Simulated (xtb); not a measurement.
methyl ethyl ether (C₃H₈O), singlet, at a GFN2-xTB geometry. Base run: GFN1-xTB run with xtb.

xtb was given this input:
```
$ xtb mol.xyz --gfn 1 --chrg 0 --uhf 0 --json

# file mol.xyz
12

O      0.02217187    -0.70637156    -0.00891756
C     -0.00191006     0.70379066     0.00906344
C      1.31940794    -1.23577614    -0.00427645
C     -1.44920700     1.16750381     0.00224778
H      0.51537054     1.07502478     0.90896197
H      0.53111673     1.09799856    -0.87167144
H      1.21557456    -2.31874503    -0.01916715
H      1.88715969    -0.91090045    -0.88622004
H      1.87140251    -0.93389025     0.89565558
H     -1.94985378     0.79906787    -0.88859537
H     -1.96544310     0.77632297     0.87429802
H     -1.49244744     2.25298407     0.01587030
```

The base run was repeated with changes; each row names its change, and settings that it needs were set with it.

```tsv
change	ΔE vs base (eV)	SCF cycles	dipole (D)
base	0.00	9	1.97
charge = 2; multiplicity = 1	37.33	16	-
charge = 1; multiplicity = 4	25.39	22	-
charge = 0; multiplicity = 3	8.75	19	1.48
charge = 0; multiplicity = 5	19.09	23	0.61
charge = -1; multiplicity = 2	-0.83	17	-
charge = 1; multiplicity = 2	15.42	11	-
```

All states are at the same geometry, so the differences are vertical. In GFN-xTB differences between charges lack an empirical shift and aren't ionisation energies, and spin states lack spin polarisation.
